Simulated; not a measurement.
Born–Oppenheimer molecular dynamics of BH₃O (5 atoms, charge 0, multiplicity 1). It starts from a relaxed structure.

All numbers below come from RKS PBE/def2-SVP.

```json
{
  "ensemble": "NVT, Nosé–Hoover chain",
  "time step": "0.5 fs",
  "steps asked": "100",
  "set temperature": "500 K",
  "thermostat": "time constant 1 fs, chain length 1",
  "seed": "692619"
}
```

First frame:

```xyz
5
Properties=species:S:1:pos:R:3
B -0.019 -0.023 0.007
O 0.007 -0.115 1.360
H -0.885 -0.177 1.749
H 1.063 0.058 -0.543
H -1.076 -0.023 -0.606
```

(1) What does the run give?

(2) What happens to the structure?

(3) How do temperature and energy run in time?

Results:

(1) The run went to its last step.

```yaml
steps_done: 100
time_covered: 50 fs
mean_temperature_over_the_second_half: 507 K
spread_of_the_potential_energy_over_the_second_half: 11.9 meV per atom
mean_potential_energy_of_the_second_half_above_the_start: 40.5 meV per atom
```

The conserved energy stayed within 0.77 meV per atom of its start (net change 0.075 meV per atom), so the integration is sound. A run of 0.05 ps of so small a system gives no equilibrium averages.

(2) The same pairs are bonded in the first frame and the last. Pairs count as bonded within 1.25 times the sum of covalent radii (0.12 Å more for H–H). The details hang on the random start.

(3) 
```csv
time (fs),T (K),potential energy less start (eV),conserved less start (meV/atom)
0,500,0.000,0.00
1.5,434,0.038,0.07
3,464,0.125,0.19
4.5,588,0.242,0.28
6,441,0.358,0.37
7.5,528,0.429,0.35
9,535,0.508,0.38
10.5,426,0.580,0.72
12,819,0.466,0.55
13.5,345,0.314,0.16
15,336,0.246,0.07
16.5,696,0.210,0.12
18,432,0.200,0.19
19.5,435,0.163,0.17
21,649,0.096,0.07
22.5,368,0.069,0.00
24,403,0.085,0.04
25.5,704,0.137,0.17
27,412,0.177,0.17
28.5,440,0.180,0.08
30,606,0.214,0.16
31.5,407,0.275,0.27
33,553,0.296,0.29
34.5,595,0.276,0.26
36,378,0.241,0.16
37.5,507,0.220,0.08
39,522,0.257,0.24
40.5,493,0.276,0.36
42,600,0.212,0.16
43.5,395,0.167,0.10
45,473,0.147,0.11
46.5,603,0.138,0.15
48,422,0.130,0.19
49.5,525,0.097,0.11
```

Run time: 45 s on 1 thread of Arm Neoverse V2, with other jobs on the host, peak memory 0.08 GiB.
